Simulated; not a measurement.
Results of PBE-D4 (plane waves, PAW) for Al2CdS4 (I-4, No. 82).

Numerical settings: plane-wave cutoff 500 eV, scalar-relativistic PAW data made under PBE.

Computed at the level's own relaxed cell.

### Question
Predict the volume per atom, lattice parameter a and c axis length.

### Answer

- volume per atom: 22.02 Å³/atom
- lattice parameter a: 5.520 Å
- c axis length: 10.115 Å

Static lattice: no zero-point or thermal effects.

Cost on a shared machine: around 2.4 core-minutes (rough).

The program is a first-principles code.
